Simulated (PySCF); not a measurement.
# Peak assignment

Geometry:
```
atom   x (Å)   y (Å)   z (Å)
  C1  -0.935  -0.572  -0.591
  C2  -0.992   0.675   0.334
  C3   0.520   0.826   0.197
  C4   1.205  -0.425   0.647
  C5   0.575  -0.397  -0.709
  H6  -1.277  -1.530  -0.165
  H7  -1.463  -0.407  -1.541
  H8  -1.551   1.504  -0.122
  H9  -1.369   0.523   1.359
 H10   1.058   1.773   0.102
 H11   0.768  -1.036   1.447
 H12   2.297  -0.384   0.659
 H13   1.163  -0.549  -1.618
```

[PySCF 2.14: spin–spin couplings from B3LYP/pcJ-1 (without the spin–dipole term); σ from GIAO-PBE0/pcSseg-1; structure optimised with PBE0-D3(BJ)/def2-SVP; one computed conformer; non-relativistic; rapidly exchanging positions averaged; no solvent model]

Shifts are taken against calculated references (same method and geometry level): TMS for 13C and 1H.

Task: Assign these signals to the numbered atoms. 13C{1H} NMR (computed): δ 24.9 (CH2), 17.5 (CH2), 14.5 (CH).

Result: 
| δ (ppm) | atoms | environment | reason |
| --- | --- | --- | --- |
| 24.9 | C1/C2 | sp3 CH2 in a ring | saturated and bonded to C and H only |
| 17.5 | C4 | three-membered-ring carbon | carbons of three-membered rings are unusually shielded |
| 14.5 | C3/C5 | three-membered-ring carbon | – |

Task: Assign these signals to the numbered atoms. 1H NMR (400 MHz, computed): δ 2.03 (m, 2H), 1.40 (m, 2H), 1.31 (m, 2H), 0.62 (tdt, J = 6.6, 4.9, 1.2 Hz, 1H), 0.38 (dt, J = 4.9, 1.3 Hz, 1H).

Result: 
```tsv
δ (ppm)	atoms	environment	reason
2.03	H7/H8	hydrogen on an sp3 CH2 in a ring	–
1.40	H10/H13	hydrogen on a three-membered-ring carbon	cyclopropane-type protons are shielded by the ring
1.31	H6/H9	hydrogen on an sp3 CH2 in a ring	far from electronegative atoms and π systems
0.62	H12	hydrogen on a three-membered-ring carbon	cyclopropane-type protons are shielded by the ring
0.38	H11	hydrogen on a three-membered-ring carbon	–
```

H10/H13 and H6/H9 lie closer than the usual error of such a calculation, so a measured spectrum could show them in the other order.

Splittings below 1 Hz are ignored in the labels, and close J values are merged. Couplings among chemically equivalent protons are left out too, so labels in AA′BB′ or AA′XX′ sets are apparent multiplicities. Unscaled 3J(H,H) at this level run about 10 % above measured values. Shifts are as computed. Against solution values, carbons near 30 ppm lie about +2 ppm off and those near 130 ppm about +5 ppm. Of 1211 compounds with measured shifts, 218 miss one by over three times the rms of a fit or turn the order of signals round; such compounds aren't used in these exercises.

Wall times with 13 atoms in the input: PBE0/pcSseg-1 NMR shielding, 6.3 s; B3LYP/pcJ-1 indirect spin-spin coupling, 13 s. They ran on one thread (processor not recorded). This isn't a like-for-like benchmark.
